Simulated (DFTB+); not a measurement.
DFTB+ input (SCC-DFTB): The folder sk holds the Slater-Koster set scc that CP2K ships.

```
Geometry = xyzFormat {
8

C     -0.00019564     0.15550613     0.00202606
O      0.17957592     1.34436533     0.02150869
O     -1.24075127    -0.39145260    -0.00806867
H     -1.87281039     0.34435362     0.00369323
C      1.06723178    -0.89990501    -0.01278463
H      2.04521103    -0.42828240    -0.01861809
H      0.96507153    -1.53966993     0.86487500
H      0.94971371    -1.53330981    -0.89291883
}
Hamiltonian = DFTB {
  SCC = Yes
  SCCTolerance = 1e-8
  MaxSCCIterations = 300
  Charge = 0
  SlaterKosterFiles = Type2FileNames {
    Prefix = "sk/"
    Separator = ""
    Suffix = ".spl"
    LowerCaseTypeName = Yes
  }
  MaxAngularMomentum {
    C = "p"
    H = "s"
    O = "p"
  }
  Filling = Fermi { Temperature [K] = 0 }
}
ParserOptions { ParserVersion = 14 }
```

From the last part of the output:

```
    5   2   1       3.00173749
    6   1   0       0.91424451
    7   1   0       0.91511353
    8   1   0       0.91519742

Orbital populations (up)
 Atom Sh.   l   m       Population  Label
    1   1   0   0       1.05639704  s
    1   2   1  -1       0.80198192  p_y
    1   2   1   0       0.80423165  p_z
    1   2   1   1       0.79498804  p_x
    2   1   0   0       1.74254109  s
    2   2   1  -1       1.42185569  p_y
    2   2   1   0       1.39040796  p_z
    2   2   1   1       1.89313847  p_x
    3   1   0   0       1.72238238  s
    3   2   1  -1       1.63612782  p_y
    3   2   1   0       1.83542979  p_z
    3   2   1   1       1.20584762  p_x
    4   1   0   0       0.68399299  s
    5   1   0   0       1.26438459  s
    5   2   1  -1       1.00066226  p_y
    5   2   1   0       0.99496475  p_z
    5   2   1   1       1.00611049  p_x
    6   1   0   0       0.91424451  s
    7   1   0   0       0.91511353  s
    8   1   0   0       0.91519742  s

Fermi level:                        -0.1162098611 H           -3.1622 eV
Band energy:                       -11.2183151629 H         -305.2659 eV
TS:                                  0.0000000000 H            0.0000 eV
Band free energy (E-TS):           -11.2183151629 H         -305.2659 eV
Extrapolated E(0K):                -11.2183151629 H         -305.2659 eV
Input / Output electrons (q):     24.0000000000     24.0000000000

Energy H0:                         -11.9382728259 H         -324.8569 eV
Energy SCC:                          0.0318014959 H            0.8654 eV
Total Electronic energy:           -11.9064713301 H         -323.9916 eV
Repulsive energy:                    0.3139575069 H            8.5432 eV
Total energy:                      -11.5925138231 H         -315.4484 eV
Extrapolated to 0:                 -11.5925138231 H         -315.4484 eV
Total Mermin free energy:          -11.5925138231 H         -315.4484 eV
Force related energy:              -11.5925138231 H         -315.4484 eV

Non-constrained calculation

SCC converged

Dipole moment:   -0.23148451   -0.58676990   -0.00877373 au
Dipole moment:   -0.58837499   -1.49142045   -0.02230060 Debye
```
